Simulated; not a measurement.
`CC(C)C=O` → `CC1(C)CO1`  (isomerisation)

Program: an electronic-structure code. Geometries: PBE0-D4/def2-TZVP. ΔE: electronic, gas phase. CBS: MP2 limit from def2 TZ/QZ plus the TZ coupled-cluster correction, frozen cores. Functionals use def2-TZVPP. B3LYP here is the variant with VWN-RPA as its local correlation; programs differ in this. One conformer a species, not always the lowest.

| level | ΔE (eV) |
| --- | --- |
| r2SCAN-D4 | 0.72 |
| PBE0-D4 | 0.69 |
| B3LYP-D4 | 0.85 |
| r2SCAN | 0.72 |

(1) What does CCSD(T)/CBS give? (Estimate.)

Largest T1 diagnostic among the species: 0.012.

Results:

(1) The program gave: +0.79 eV. The listed levels differ from it by -0.07, -0.10, 0.06, -0.07 eV.

In def2-TZVPP, CCSD(T) changes the Hartree–Fock value by −0.17 eV (the triples alone add −0.01 eV) and MP2 changes it by −0.22 eV.

CCSD(T)/CBS has its own doubt, a few kJ/mol and more with outer-core shells, so smaller differences from it don't rank the levels.

Wall times of runs on species here (13 atoms): PBE0-D4/def2-TZVPP single point (2 runs), 2.1 to 2.3 s each; CCSD(T)/def2-TZVPP single point (2 runs), 1.7 to 2.7 min each. They ran on 4 threads of Arm Neoverse V2 or Intel Xeon Platinum 8375C. The hosts were shared, and the program was a development build.
